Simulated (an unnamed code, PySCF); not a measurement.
Species: fluorine atom, F, net charge 0, doublet state.

Total electronic energies in hartree. Cores are frozen in the correlated levels unless marked. Open shells are spin-unrestricted. No spin-orbit coupling. No relativistic terms. CBS marks a two-point X^-3 extrapolation of the correlation energy; Hartree-Fock from the larger set (for Q and 5 zeta extrapolated as (X+1)exp(-9√X)). [CCSD(T)-MP2]/basis is that difference in the basis named.

```json
[
 {"level": "HF/def2-SVPD", "program": "unnamed code", "energy (Eh)": "-99.28960"},
 {"level": "HF/def2-TZVPPD", "program": "unnamed code", "energy (Eh)": "-99.41212"},
 {"level": "HF/cc-pVQZ", "program": "unnamed code", "energy (Eh)": "-99.41377"},
 {"level": "BLYP/def2-TZVPD", "program": "unnamed code", "energy (Eh)": "-99.76228"},
 {"level": "PBE0/def2-TZVP", "program": "unnamed code", "energy (Eh)": "-99.67617"},
 {"level": "PBE0/def2-TZVPD", "program": "PySCF", "energy (Eh)": "-99.67704"},
 {"level": "r2SCAN0/def2-TZVPD", "program": "unnamed code", "energy (Eh)": "-99.72152"},
 {"level": "LC-wPBE/def2-TZVPD", "program": "unnamed code", "energy (Eh)": "-99.71588"},
 {"level": "RPA@PBE/cc-pVTZ", "program": "unnamed code", "energy (Eh)": "-99.73284"},
 {"level": "RPA@PBE/cc-pVQZ", "program": "unnamed code", "energy (Eh)": "-99.78029"},
 {"level": "MP2/cc-pwCVTZ", "program": "unnamed code", "energy (Eh)": "-99.61258"},
 {"level": "MP2/def2-QZVPP", "program": "unnamed code", "energy (Eh)": "-99.63608"},
 {"level": "CCSD/aug-cc-pVDZ", "program": "unnamed code", "energy (Eh)": "-99.54775"},
 {"level": "CCSD/aug-cc-pVTZ", "program": "unnamed code", "energy (Eh)": "-99.62345"},
 {"level": "CCSD/aug-cc-pVQZ", "program": "unnamed code", "energy (Eh)": "-99.64798"},
 {"level": "CCSD/CBS(aug-cc-pVTZ,aug-cc-pVQZ)", "program": "unnamed code", "energy (Eh)": "-99.6606"},
 {"level": "CCSD/CBS(cc-pVQZ,cc-pV5Z)", "program": "unnamed code", "energy (Eh)": "-99.6640"},
 {"level": "CCSD(T)/def2-TZVPP", "program": "unnamed code", "energy (Eh)": "-99.62506"},
 {"level": "CCSDT(Q)/cc-pVDZ", "program": "unnamed code", "energy (Eh)": "-99.52776"},
 {"level": "CCSDT(Q)/def2-SVP", "program": "unnamed code", "energy (Eh)": "-99.43491"},
 {"level": "CCSDT/cc-pVDZ", "program": "unnamed code", "energy (Eh)": "-99.52765"},
 {"level": "RI-MP2/CBS(def2-TZVPP,def2-QZVPP)+[CCSD(T)-MP2]/def2-QZVPP", "program": "unnamed code", "energy (Eh)": "-99.6674"},
 {"level": "CCSD(T)/CBS(cc-pVQZ,cc-pV5Z)", "program": "unnamed code", "energy (Eh)": "-99.6695"}
]
```

Totals of different functionals don't rank their quality; only differences between species are comparable.

The unnamed code is an electronic-structure program.
